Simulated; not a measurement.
Input for the program: R-RI-MP2/aug-cc-pVQZ on CH2O (SMILES C=O) with ghost functions. Files ending in .json are basis or fitting sets from the Basis Set Exchange.

Input:
```yaml
crystal:
  periodic: [false, false, false]
  atoms:
    - {symbol: C, position_ang: [0.39168889, -0.27633508, -0.19057550]}
    - {symbol: O, position_ang: [0.82725571, 0.51951869, 0.59446591]}
    - {symbol: H, position_ang: [-0.25214035, -1.11790492, 0.12813184]}
    - {symbol: H, position_ang: [0.61155921, -0.20924052, -1.27282901]}
basis:
  gaussian:
    orbitals: aug-cc-pVQZ
    fitting: {mean_field: def2-universal-JKFIT, correlation: aug-cc-pVQZ-RIFIT.json}
    ghost_atoms:
      - {symbol: Ge, position_ang: [-0.14772055, -0.20649147, 3.61925976]}
      - {symbol: H, position_ang: [-0.71401466, -1.18140315, 2.57327287]}
      - {symbol: H, position_ang: [-0.63432529, 1.21721957, 3.32638394]}
      - {symbol: H, position_ang: [1.38400874, -0.26663088, 3.61575781]}
      - {symbol: H, position_ang: [-0.66540046, -0.64111823, 5.00372238]}
magnetization: {spin_polarized: false}
correlation: {method: mp2, electrons: outside_noble_gas}
scf: {lower_state_search: off}
```

The head of its log:

```
Functional definition: HF
[...]
these checks for a lower state are left out or cut short: stability, starts, cluster_reference, orbital_swaps, neighbouring_geometries, increment
integrals: 0.97 GiB planned
526 factors; integrals over basis functions are off by at most 5.9e0 eV
mean field: 1.56 GiB planned
mean field evaluation 1: about -3097.9644 eV, gradient 3.2e1 eV
mean field evaluation 2: about -3098.8838 eV, gradient 2.6e1 eV
mean field evaluation 4: about -3099.9619 eV, gradient 6.4e-1 eV
mean field evaluation 8: about -3099.9651 eV, gradient 2.9e-6 eV
mean field -3099.96507234 eV, -113.9216151767 hartree, gradient 2.9e-6 eV, S^2 0.000000; 0 other end points of the search recorded, 0 dependent functions left out
2 core orbitals not correlated
1078 factors; their error is unknown
reference -3099.96507234 eV, -113.9216151767 hartree; 6, 6 occupied and 521, 521 virtual orbitals, 1078 factors
```

### Question
What total energy does the run end on?

### Answer
-114.3484 hartree.
